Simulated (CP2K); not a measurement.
**CH3FOS (SMILES O=[SH]CF): GFN2-xTB**

What is the energy change on altering one bond length of CH3FOS at GFN2-xTB? 

The results are computed with CP2K 2026.2.

2 further runs of the same task are left out: 2 set aside as unsound or not needed.

### 1 The system as given

The species is CH3FOS (7 atoms), meant as a singlet with charge 0. SMILES: `O=[SH]CF`. The shape is that of a GFN2-xTB optimisation. This is one conformer, not always the lowest.

Bond lengths: O1–S2 1.452 Å, S2–C3 1.886 Å, C3–F4 1.359 Å, S2–H5 1.425 Å, C3–H6 1.092 Å, C3–H7 1.092 Å. Angles: O1–S2–C3 106.7°, S2–C3–F4 108.7°, O1–S2–H5 104.6°, C3–S2–H5 87.9°, S2–C3–H6 109.2°, S2–C3–H7 109.5°, F4–C3–H6 108.5°, F4–C3–H7 108.0°, H6–C3–H7 112.9°.

### 2 Energy and forces at GFN2-xTB

molecule.inp

```
&GLOBAL
 PROJECT_NAME molecule
 RUN_TYPE ENERGY_FORCE
 PRINT_LEVEL MEDIUM
&END GLOBAL
&FORCE_EVAL
 METHOD QUICKSTEP
 &DFT
  CHARGE 0
  MULTIPLICITY 1
  &QS
   METHOD XTB
   EPS_DEFAULT 1.0E-10
   &XTB
    GFN_TYPE TBLITE
    &TBLITE
     METHOD GFN2
    &END TBLITE
    CHECK_ATOMIC_CHARGES F
   &END XTB
  &END QS
  &POISSON
   PERIODIC NONE
   POISSON_SOLVER ANALYTIC
  &END POISSON
  ! self-consistent field
  &SCF
   SCF_GUESS ATOMIC
   EPS_SCF 1.0E-06
   MAX_SCF 150
   ADDED_MOS 4
   &DIAGONALIZATION
    ALGORITHM STANDARD
   &END DIAGONALIZATION
   &MIXING
    METHOD DIRECT_P_MIXING
    ALPHA 0.4
   &END MIXING
  &END SCF
  ! extra output
  &PRINT
   &MOMENTS
    PERIODIC F
    REFERENCE COM
    MAX_MOMENT 1
   &END MOMENTS
   &MO ON
    ENERGIES T
    OCCUPATION_NUMBERS T
    NDIGITS 6
    &EACH
     QS_SCF 0
    &END EACH
    ADD_LAST NUMERIC
   &END MO
   &HIRSHFELD OFF
   &END HIRSHFELD
  &END PRINT
 &END DFT
 ! atoms, cell and kinds
 &SUBSYS
  &CELL
   ABC [angstrom] 10.9 10.6 10.3
   PERIODIC NONE
  &END CELL
  &COORD
   O      3.996290     4.633250     4.002535
   S      4.535360     5.492850     5.041455
   C      6.314900     4.940080     5.335035
   F      6.320080     3.980720     6.297465
   H      5.057230     6.619280     4.341605
   H      6.712580     4.508320     4.414235
   H      6.903710     5.784840     5.697705
  &END COORD
 &END SUBSYS
 ! extra output
 &PRINT
  &FORCES ON
  &END FORCES
 &END PRINT
&END FORCE_EVAL
```

Run with:

```
$ OMP_NUM_THREADS=1 cp2k.psmp molecule.inp > molecule.out
```

Output:

```text
CP2K| version string:                                       CP2K version 2026.2
 CP2K| Input file name                                              molecule.inp

 GLOBAL| Basis set file name                                           BASIS_SET
 GLOBAL| Potential file name                                           POTENTIAL
 GLOBAL| Coordinate file name                                      __STD_INPUT__
 GLOBAL| Method name                                                        CP2K
 GLOBAL| Project name                                                   molecule
 GLOBAL| Run type                                                   ENERGY_FORCE
 GLOBAL| FFT library                                                       FFTW3
 GLOBAL| Diagonalization library                                       ScaLAPACK
 GLOBAL| Global print level                                               MEDIUM
 GLOBAL| Total number of message passing processes                             1
 GLOBAL| Number of threads for this process                                    1
 GLOBAL| CPU model name           Intel(R) Xeon(R) Platinum 8259CL CPU @ 2.50GHz

 CELL| Volume [angstrom^3]:                                          1190.062000
 CELL| Vector a [angstrom]:      10.900     0.000     0.000   |a| =    10.900000
 CELL| Vector b [angstrom]:       0.000    10.600     0.000   |b| =    10.600000
 CELL| Vector c [angstrom]:       0.000     0.000    10.300   |c| =    10.300000
 CELL| Angle (b,c), alpha [degree]:                                    90.000000
 CELL| Angle (a,c), beta  [degree]:                                    90.000000
 CELL| Angle (a,b), gamma [degree]:                                    90.000000
 CELL| Numerically orthorhombic:                                             YES
 CELL| Periodicity                                                          NONE

 GENERATE|  Preliminary Number of Bonds generated:                             0
 GENERATE|  Achieved consistency in connectivity generation.

                  #####   #####        #     #   #     #       #
                 #     # #     #      #    ##### #     #   # #####  ####
                 #     # #           #       #   ###   #       #   #    #
                 #     #  #####     #        #   #  #  #   #   #   ######
                 #   # #       #   #         #   #   # #   #   #   #
                 #    #  #     #  #          #   #  #  # # #   #    #   #
                  #### #  #####  #           #   ###   ##  #   #     ###

                                   GFN2-xTB
                                 Version 0.0

 xTB| Parameter file                                             xTB1_parameters
 xTB| Basis expansion STO-NG                                                   6
 xTB| Basis expansion STO-NG for Hydrogen                                      4
 xTB| Repulsive pair potential accuracy                               0.1000E-09
 xTB| Repulsive enhancement factor                                      0.000000
 xTB| Halogen interaction potential                                            T
 xTB| Halogen interaction potential cutoff radius                         20.000
 xTB| Nonbonded interactions                                                   F
 xTB| vdW potential type:                                              DFTD3(BJ)
 xTB| D3 Dispersion: Parameter                                         dftd3.dat
 xTB| Huckel constants ks kp kd                        1.850     2.250     2.000
 xTB| Huckel constants ksp k2sh                                  2.080     2.850
 xTB| Mataga-Nishimoto exponent                                            2.000
 xTB| Repulsion potential exponent                                         1.500
 xTB| Coordination number scaling kcn(s) kcn(p) kc     0.006    -0.003    -0.005
 xTB| Electronegativity scaling                                           -0.007
 xTB| Halogen potential scaling kxr kx2                          1.300     0.440
 xTB| SCC mixer:                                                       AUTO
 xTB| tblite accuracy:                                                 1.000E+00
 xTB| tblite SCC mixer damping:                                            0.400
 xTB| tblite SCC mixer iterations:                                           250
 xTB| tblite SCC mixer memory:                                               250
 xTB| tblite SCC mixer solver:                                         GVD
 xTB| tblite SCC mixer omega0:                                         1.000E-02
 xTB| tblite SCC mixer min weight:                                     1.000E+00
 xTB| tblite SCC mixer max weight:                                     1.000E+05
 xTB| tblite SCC mixer weight factor:                                  1.000E-02

 ATOMIC KIND INFORMATION

  1. Atomic kind: O                                     Number of atoms:       1

     Orbital Basis Set                                                 O _STO-4G

       Number of orbital shell sets:                                           2
       Number of orbital shells:                                               2
       Number of primitive Cartesian functions:                                8
       Number of Cartesian basis functions:                                    4
       Number of spherical basis functions:                                    4
       Norm type:                                                              3

     AE Potential information for                                         Oxygen
       Gaussian exponent of the core charge distribution:               3.753049
       Electronic configuration (s p d ...):                       2   4   0   0

[... 119 lines left out ...]
 POISSON| Solver                                                        ANALYTIC
 POISSON| Periodicity                                                       NONE

 Extrapolation method: initial_guess

 Number of electrons:                                                         26
 Number of occupied orbitals:                                                 13
 Number of molecular orbitals:                                                24

 Number of orbital functions:                                                 24
 Number of independent orbital functions:                                     24

 SCF WAVEFUNCTION OPTIMIZATION

  Step     Update method      Time    Convergence         Total energy    Change
  ------------------------------------------------------------------------------
     1 TBLite/Diag 0.40E+00    0.0     0.85522739       -14.8350487247 -1.48E+01
     2 TBLite/Diag 0.40E+00    0.0     0.81137388       -15.5148301152 -6.80E-01
     3 TBLite/Diag 0.40E+00    0.0     0.23040302       -15.6560176978 -1.41E-01
     4 TBLite/Diag 0.40E+00    0.0     0.04254965       -15.6623259800 -6.31E-03
     5 TBLite/Diag 0.40E+00    0.0     0.03002415       -15.6634534397 -1.13E-03
     6 TBLite/Diag 0.40E+00    0.0     0.00713855       -15.6635414471 -8.80E-05
     7 TBLite/Diag 0.40E+00    0.0     0.00270006       -15.6635400436  1.40E-06
     8 TBLite/Diag 0.40E+00    0.0     0.00203786       -15.6635462740 -6.23E-06
     9 TBLite/Diag 0.40E+00    0.0     0.00024817       -15.6635463240 -4.99E-08
    10 TBLite/Diag 0.40E+00    0.0     0.00005440       -15.6635463299 -5.89E-09
    11 TBLite/Diag 0.40E+00    0.0     0.00002174       -15.6635463300 -1.43E-10
    12 TBLite/Diag 0.40E+00    0.0     0.00001533       -15.6635463302 -2.50E-10
    13 TBLite/Diag 0.40E+00    0.0     0.00000260       -15.6635463303 -8.84E-12
    14 TBLite/Diag 0.40E+00    0.0     0.00000023       -15.6635463303 -1.46E-13

  *** SCF run converged in    14 steps ***

  Core Hamiltonian energy:                                    -15.77765950741385
  Repulsive potential energy:                                   0.07087562986752
  Electrostatic energy:                                         0.04640719184751
  Self-consistent dispersion energy:                           -0.00317007545484
  Non-self consistent dispersion energy:                        0.00000043089676
  Correction for halogen bonding:                               0.00000000000000
  Electronic entropic energy:                                  -0.00000000000000
  Fermi energy:                                                -0.27319238605855

  Total energy:                                               -15.66354633025689
  Total energy (extrapolated to T->0):                        -15.66354633025689

 MULLIKEN POPULATION ANALYSIS

  # Atom   Element   Kind        Atomic population                    Net charge
       1     O          1                 6.447084                     -0.447084
       2     S          2                 5.595704                      0.404296
       3     C          3                 3.931898                      0.068102
       4     F          4                 7.226540                     -0.226540
       5     H          5                 0.957120                      0.042880
       6     H          5                 0.912144                      0.087856
       7     H          5                 0.929509                      0.070491
 # Total charge                          26.000000                      0.000000

 TB_DIPOLE| Dipole type                                             non-periodic
 TB_DIPOLE| Ref. Point [Bohr]       9.76208062       9.25939193       9.75922309
 TB_DIPOLE| Moment [a.u.]           0.63966273       1.26916559       0.30441063
 TB_DIPOLE| Moment [Debye]          1.62586033       3.22589686       0.77373456
 TB_DIPOLE| Derivative [a.u.]       0.00000000       0.00000000       0.00000000

 MO| EIGENVALUES AND OCCUPATION NUMBERS
 MO|
 MO|  Index      Eigenvalue [a.u.]        Eigenvalue [eV]             Occupation
 MO|      1              -0.838951             -22.829010               2.000000
 MO|      2              -0.783182             -21.311455               2.000000
 MO|      3              -0.664206             -18.073975               2.000000
[... 20 lines of this table left out ...]
 MO|     24               0.924769              25.164250               0.000000
 MO| Sum:                                                              26.000000
 MO| E(Fermi):           -0.273192 a.u.         -7.433943 eV
 MO| Band gap:            0.177734 a.u.          4.836397 eV

 ENERGY| Total FORCE_EVAL ( QS ) energy [hartree]            -15.663546330256894

 FORCES| Atomic forces [hartree/bohr]
 FORCES|   Atom     x               y               z               |f|
 FORCES|      1  1.97205732E-05  5.79823942E-05  4.30725655E-06   6.13955332E-05
 FORCES|      2 -4.29369670E-05 -1.09616337E-04  9.87663499E-05   1.53668853E-04
 FORCES|      3  1.46941047E-04  7.77947749E-05  1.45881717E-04   2.21190356E-04
[... 4 lines of this table left out ...]
 FORCES| Sum     2.92328011E-17 -3.46944695E-17 -8.67361738E-17
 FORCES| Total atomic force                                       9.78847624E-17

 MEMORY| Estimated peak process memory [MiB]                                 188

 -------------------------------------------------------------------------------
 ----                             MULTIGRID INFO                            ----
 -------------------------------------------------------------------------------
 total grid count     :          1482              cutoff [a.u.]            1.00

 -------------------------------------------------------------------------------
 -                                                                             -
 -                                T I M I N G                                  -
 -                                                                             -
 -------------------------------------------------------------------------------
 SUBROUTINE                       CALLS  ASD         SELF TIME        TOTAL TIME
                                MAXIMUM       AVERAGE  MAXIMUM  AVERAGE  MAXIMUM
 CP2K                                 1  1.0    0.005    0.005    0.074    0.074
 qs_forces                            1  2.0    0.000    0.000    0.061    0.061
 qs_energies                          1  3.0    0.000    0.000    0.057    0.057
 scf_env_do_scf                       1  4.0    0.000    0.000    0.050    0.050
 scf_env_do_scf_inner_loop           14  5.0    0.004    0.004    0.050    0.050
 qs_scf_new_mos                      14  6.0    0.000    0.000    0.037    0.037
 cp_dbcsr_plus_fm_fm_t               16  7.9    0.000    0.000    0.020    0.020
 calculate_dm_sparse                 15  7.0    0.000    0.000    0.019    0.019
 dbcsr_multiply_generic              16  8.9    0.001    0.001    0.015    0.015
 copy_dbcsr_to_fm                    29  7.4    0.000    0.000    0.010    0.010
 dbcsr_complete_redistribute         61  9.2    0.003    0.003    0.009    0.009
 make_m2s                            32  9.9    0.001    0.001    0.008    0.008
 eigensolver                         15  7.0    0.001    0.001    0.007    0.007
 rebuild_ks_matrix                   15  6.8    0.000    0.000    0.007    0.007
 build_tblite_ks_matrix              15  7.8    0.006    0.006    0.007    0.007
 -------------------------------------------------------------------------------

 -------------------------------------------------------------------------------
```

It took 1.3 s on 1 thread of Intel Xeon Platinum 8259CL at 2.50GHz (Skylake/Cascade Lake), shared host; peak memory 0.19 GiB.

(Continued in part 2 of 2.)
